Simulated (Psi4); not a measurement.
Interaction energy of HF ··· HF (SMILES F and F), singlet. Monomers: optimised at B3LYP-D3(BJ) (def2-TZVP), held rigid. Orientation: a higher rigid-body minimum at GFN2-xTB. The monomers approach along the line of their centres of mass (distance R); nothing else relaxes.

Geometry at R = 2.71 Å (first 2 atoms: monomer A):
```
4

F      0.4622     0.0000     0.0000
H     -0.4622     0.0000     0.0000
F      1.8259    -0.3161    -2.3390
H      1.6520    -0.1918    -1.4396
```

- SAPT0/jun-cc-pVDZ, frozen core (Psi4)
- MP2/aug-cc-pVTZ = Psi4 with DF-MP2/aug-cc-pVTZ, frozen core, counterpoise-corrected
- revPBE/def2-TZVP, counterpoise-corrected (Psi4)
- PBE/def2-TZVP, counterpoise-corrected (Psi4)
- wB97X-D/def2-TZVP, counterpoise-corrected (Psi4)
- CCSD(T)/aug-cc-pVDZ = DF-CCSD(T)/aug-cc-pVDZ, frozen core, counterpoise-corrected in Psi4

Cost and agreement with CCSD(T)/aug-cc-pVDZ over the 12 points of the scan, with CCSD(T)/aug-cc-pVDZ as yardstick. Costs are rough ratios of core time within Psi4 on shared cores, each with its mean field (Kohn-Sham runs search longer for lower solutions than correlated ones do); the miss is the largest difference from CCSD(T) of the interaction energy, in kJ/mol.

Q: Which is the cheapest of these levels that stays within 11 kJ/mol of CCSD(T)/aug-cc-pVDZ?

A: MP2/aug-cc-pVTZ.

| level | relative cost | largest difference |
|---|---|---|
| SAPT0/jun-cc-pVDZ | 1 | 16.45 |
| MP2/aug-cc-pVTZ | 2 | 8.98 |
| revPBE/def2-TZVP | 5 | 2.93 |
| PBE/def2-TZVP | 5 | 13.24 |
| wB97X-D/def2-TZVP | 5 | 12.12 |

Costs within a factor of two of each other count as equal.
